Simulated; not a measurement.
## Molecular dynamics of BH4NO

input.yaml

```yaml
crystal:
  periodic: [false, false, false]
  atoms:
    - { symbol: B, position_ang: [0.056491, 0.068548, 0.002484] }
    - { symbol: O, position_ang: [-0.004308, -0.526279, 1.237823] }
    - { symbol: H, position_ang: [-0.869462, -0.425746, 1.646128] }
    - { symbol: "N", position_ang: [1.25917, 0.004313, -0.716424] }
    - { symbol: H, position_ang: [2.081746, -0.464324, -0.354319] }
    - { symbol: H, position_ang: [1.379865, 0.417574, -1.629809] }
    - { symbol: H, position_ang: [-0.8986, 0.644514, -0.478783] }
basis:
  gaussian: { orbitals: def2-SVP }
hamiltonian:
  xc: r2scan
  dispersion: d4
md:
  timestep: 0.25
  n_steps: 150
  ensemble: nvt_nose_hoover
  temperature: 1000.0
  initial_velocities: maxwell_boltzmann
  seed: 468129
  nose_hoover: { tau: 1.0, chain_length: 1 }
```

Command:

```bash
$ dft run input.yaml --threads 1 --pin off --max-ram 2048MiB --backend cpu --events-out ev --progress --plain --runs-dir out
```

It starts from a relaxed structure.

Output, in part (one step line in 3, the closing report, with atoms numbered from 0):

```
md step     0: t =     0.00 fs  T =  1000.0 K  F+E_penalty+E_count = -4275.38428144 eV  E_kin = 0.646300 eV  conserved = -4274.73798145 eV  (25 SCF iters)
md step     3: t =     0.75 fs  T =   897.2 K  F+E_penalty+E_count = -4275.31079758 eV  E_kin = 0.579864 eV  conserved = -4274.73760393 eV  (29 SCF iters)
md step     6: t =     1.50 fs  T =   763.7 K  F+E_penalty+E_count = -4275.15546088 eV  E_kin = 0.493598 eV  conserved = -4274.73622976 eV  (29 SCF iters)
md step     9: t =     2.25 fs  T =   940.1 K  F+E_penalty+E_count = -4275.07407963 eV  E_kin = 0.607618 eV  conserved = -4274.73583027 eV  (28 SCF iters)
md step    12: t =     3.00 fs  T =  1460.6 K  F+E_penalty+E_count = -4275.11371558 eV  E_kin = 0.944008 eV  conserved = -4274.73709118 eV  (28 SCF iters)
md step    15: t =     3.75 fs  T =  1366.0 K  F+E_penalty+E_count = -4275.10752837 eV  E_kin = 0.882823 eV  conserved = -4274.73755735 eV  (29 SCF iters)
md step    18: t =     4.50 fs  T =   757.0 K  F+E_penalty+E_count = -4274.99623376 eV  E_kin = 0.489242 eV  conserved = -4274.73706816 eV  (29 SCF iters)
md step    21: t =     5.25 fs  T =   464.9 K  F+E_penalty+E_count = -4274.88194705 eV  E_kin = 0.300484 eV  conserved = -4274.73659316 eV  (29 SCF iters)
md step    24: t =     6.00 fs  T =   556.7 K  F+E_penalty+E_count = -4274.81914172 eV  E_kin = 0.359786 eV  conserved = -4274.73635024 eV  (29 SCF iters)
md step    27: t =     6.75 fs  T =  1286.8 K  F+E_penalty+E_count = -4274.83035471 eV  E_kin = 0.831688 eV  conserved = -4274.73640112 eV  (29 SCF iters)
md step    30: t =     7.50 fs  T =  2174.3 K  F+E_penalty+E_count = -4274.90503220 eV  E_kin = 1.405230 eV  conserved = -4274.73687367 eV  (28 SCF iters)
md step    33: t =     8.25 fs  T =  1195.7 K  F+E_penalty+E_count = -4274.94625670 eV  E_kin = 0.772769 eV  conserved = -4274.73736487 eV  (29 SCF iters)
md step    36: t =     9.00 fs  T =   478.6 K  F+E_penalty+E_count = -4274.94110464 eV  E_kin = 0.309305 eV  conserved = -4274.73739277 eV  (26 SCF iters)
md step    39: t =     9.75 fs  T =   328.2 K  F+E_penalty+E_count = -4274.93839630 eV  E_kin = 0.212096 eV  conserved = -4274.73739164 eV  (30 SCF iters)
md step    42: t =    10.50 fs  T =   487.4 K  F+E_penalty+E_count = -4274.94688414 eV  E_kin = 0.315030 eV  conserved = -4274.73752565 eV  (30 SCF iters)
md step    45: t =    11.25 fs  T =  1163.6 K  F+E_penalty+E_count = -4274.93390820 eV  E_kin = 0.752061 eV  conserved = -4274.73748853 eV  (30 SCF iters)
md step    48: t =    12.00 fs  T =  2046.8 K  F+E_penalty+E_count = -4274.82016907 eV  E_kin = 1.322854 eV  conserved = -4274.73675746 eV  (30 SCF iters)
md step    51: t =    12.75 fs  T =  1272.3 K  F+E_penalty+E_count = -4274.63612566 eV  E_kin = 0.822300 eV  conserved = -4274.73598061 eV  (30 SCF iters)
md step    54: t =    13.50 fs  T =   563.2 K  F+E_penalty+E_count = -4274.54108687 eV  E_kin = 0.363974 eV  conserved = -4274.73582379 eV  (26 SCF iters)
md step    57: t =    14.25 fs  T =   474.4 K  F+E_penalty+E_count = -4274.55363770 eV  E_kin = 0.306632 eV  conserved = -4274.73610129 eV  (30 SCF iters)
md step    60: t =    15.00 fs  T =   808.7 K  F+E_penalty+E_count = -4274.63002318 eV  E_kin = 0.522667 eV  conserved = -4274.73675586 eV  (30 SCF iters)
md step    63: t =    15.75 fs  T =  1431.8 K  F+E_penalty+E_count = -4274.66134435 eV  E_kin = 0.925342 eV  conserved = -4274.73766476 eV  (30 SCF iters)
md step    66: t =    16.50 fs  T =  1277.0 K  F+E_penalty+E_count = -4274.44528056 eV  E_kin = 0.825296 eV  conserved = -4274.73708604 eV  (30 SCF iters)
md step    69: t =    17.25 fs  T =   611.1 K  F+E_penalty+E_count = -4274.09916211 eV  E_kin = 0.394955 eV  conserved = -4274.73388009 eV  (30 SCF iters)
md step    72: t =    18.00 fs  T =   640.8 K  F+E_penalty+E_count = -4274.03740493 eV  E_kin = 0.414175 eV  conserved = -4274.73356796 eV  (26 SCF iters)
md step    75: t =    18.75 fs  T =  1612.1 K  F+E_penalty+E_count = -4274.30653921 eV  E_kin = 1.041925 eV  conserved = -4274.73694570 eV  (30 SCF iters)
md step    78: t =    19.50 fs  T =  1664.3 K  F+E_penalty+E_count = -4274.42219472 eV  E_kin = 1.075632 eV  conserved = -4274.73726987 eV  (29 SCF iters)
md step    81: t =    20.25 fs  T =   647.8 K  F+E_penalty+E_count = -4274.26591379 eV  E_kin = 0.418678 eV  conserved = -4274.73605073 eV  (30 SCF iters)
md step    84: t =    21.00 fs  T =   252.4 K  F+E_penalty+E_count = -4274.12196074 eV  E_kin = 0.163115 eV  conserved = -4274.73530647 eV  (30 SCF iters)
md step    87: t =    21.75 fs  T =   297.4 K  F+E_penalty+E_count = -4274.08243359 eV  E_kin = 0.192221 eV  conserved = -4274.73507361 eV  (30 SCF iters)
md step    90: t =    22.50 fs  T =  1212.5 K  F+E_penalty+E_count = -4274.19024525 eV  E_kin = 0.783665 eV  conserved = -4274.73547406 eV  (26 SCF iters)
md step    93: t =    23.25 fs  T =  3018.3 K  F+E_penalty+E_count = -4274.42035652 eV  E_kin = 1.950752 eV  conserved = -4274.73669535 eV  (29 SCF iters)
md step    96: t =    24.00 fs  T =  1133.8 K  F+E_penalty+E_count = -4274.48660429 eV  E_kin = 0.732774 eV  conserved = -4274.73706202 eV  (29 SCF iters)
md step    99: t =    24.75 fs  T =   285.3 K  F+E_penalty+E_count = -4274.46887887 eV  E_kin = 0.184364 eV  conserved = -4274.73670234 eV  (30 SCF iters)
md step   102: t =    25.50 fs  T =   191.0 K  F+E_penalty+E_count = -4274.49301100 eV  E_kin = 0.123463 eV  conserved = -4274.73672139 eV  (30 SCF iters)
md step   105: t =    26.25 fs  T =   391.7 K  F+E_penalty+E_count = -4274.56429310 eV  E_kin = 0.253167 eV  conserved = -4274.73705755 eV  (30 SCF iters)
md step   108: t =    27.00 fs  T =  1219.2 K  F+E_penalty+E_count = -4274.65398723 eV  E_kin = 0.787977 eV  conserved = -4274.73725137 eV  (26 SCF iters)
md step   111: t =    27.75 fs  T =  2295.4 K  F+E_penalty+E_count = -4274.66338448 eV  E_kin = 1.483536 eV  conserved = -4274.73656011 eV  (29 SCF iters)
md step   114: t =    28.50 fs  T =  1206.0 K  F+E_penalty+E_count = -4274.57544982 eV  E_kin = 0.779409 eV  conserved = -4274.73554650 eV  (28 SCF iters)
md step   117: t =    29.25 fs  T =   498.9 K  F+E_penalty+E_count = -4274.56183781 eV  E_kin = 0.322432 eV  conserved = -4274.73533383 eV  (29 SCF iters)
md step   120: t =    30.00 fs  T =   466.7 K  F+E_penalty+E_count = -4274.64869567 eV  E_kin = 0.301614 eV  conserved = -4274.73573378 eV  (29 SCF iters)
md step   123: t =    30.75 fs  T =   825.7 K  F+E_penalty+E_count = -4274.79495632 eV  E_kin = 0.533672 eV  conserved = -4274.73649027 eV  (29 SCF iters)
md step   126: t =    31.50 fs  T =  1394.9 K  F+E_penalty+E_count = -4274.90244068 eV  E_kin = 0.901547 eV  conserved = -4274.73740957 eV  (26 SCF iters)
md step   129: t =    32.25 fs  T =  1250.4 K  F+E_penalty+E_count = -4274.80424043 eV  E_kin = 0.808159 eV  conserved = -4274.73697192 eV  (29 SCF iters)
md step   132: t =    33.00 fs  T =   724.0 K  F+E_penalty+E_count = -4274.61338987 eV  E_kin = 0.467933 eV  conserved = -4274.73441742 eV  (29 SCF iters)
md step   135: t =    33.75 fs  T =   801.3 K  F+E_penalty+E_count = -4274.66040221 eV  E_kin = 0.517903 eV  conserved = -4274.73484757 eV  (30 SCF iters)
md step   138: t =    34.50 fs  T =  1352.3 K  F+E_penalty+E_count = -4274.89968618 eV  E_kin = 0.874023 eV  conserved = -4274.73721383 eV  (30 SCF iters)
md step   141: t =    35.25 fs  T =  1306.3 K  F+E_penalty+E_count = -4275.01033995 eV  E_kin = 0.844256 eV  conserved = -4274.73727438 eV  (28 SCF iters)
md step   144: t =    36.00 fs  T =   765.1 K  F+E_penalty+E_count = -4274.95760105 eV  E_kin = 0.494487 eV  conserved = -4274.73660636 eV  (25 SCF iters)
md step   147: t =    36.75 fs  T =   514.2 K  F+E_penalty+E_count = -4274.88619524 eV  E_kin = 0.332297 eV  conserved = -4274.73612803 eV  (29 SCF iters)
md step   150: t =    37.50 fs  T =   655.8 K  F+E_penalty+E_count = -4274.86938842 eV  E_kin = 0.423812 eV  conserved = -4274.73584500 eV  (25 SCF iters)
Total energy: -4274.86939666 eV, -157.0985527169 hartree
Atom 0 at     0.161810     0.009015     0.030006 Å, force    -4.110063     1.400966     0.501560 eV/Å
Atom 1 at    -0.068418    -0.519692     1.264051 Å, force    -1.680022    -0.348615     1.971661 eV/Å
Atom 2 at    -1.018770    -0.356303     1.676380 Å, force     3.229003    -0.377390    -1.812580 eV/Å
Atom 3 at     1.264563     0.047233    -0.756920 Å, force     2.372809    -1.691786     1.352976 eV/Å
Atom 4 at     2.081847    -0.525091    -0.563631 Å, force     0.127817     0.125350     0.099744 eV/Å
Atom 5 at     1.278908     0.397323    -1.663011 Å, force    -0.240875     0.852186    -1.846205 eV/Å
Atom 6 at    -0.835286     0.593577    -0.415230 Å, force     0.301332     0.039288    -0.267154 eV/Å
Dipole moment:     0.061162    -0.030354    -0.142227 e Å
```

All steps were run. The conserved energy stayed within 0.71 meV per atom of its start (net change 0.31 meV per atom), so the integration is sound. A run of 0.037 ps of so small a system gives no equilibrium averages.

The same pairs are bonded in the first frame and the last. Pairs count as bonded within 1.25 times the sum of covalent radii (0.12 Å more for H–H).

Last frame:

```xyz
7
Properties=species:S:1:pos:R:3
B 0.162 0.009 0.030
O -0.068 -0.520 1.264
H -1.019 -0.356 1.676
N 1.265 0.047 -0.757
H 2.082 -0.525 -0.564
H 1.279 0.397 -1.663
H -0.835 0.594 -0.415
```

Time of the run: 5.4 min on 1 thread of Arm Neoverse V1, on a shared host, peak memory 0.11 GiB.
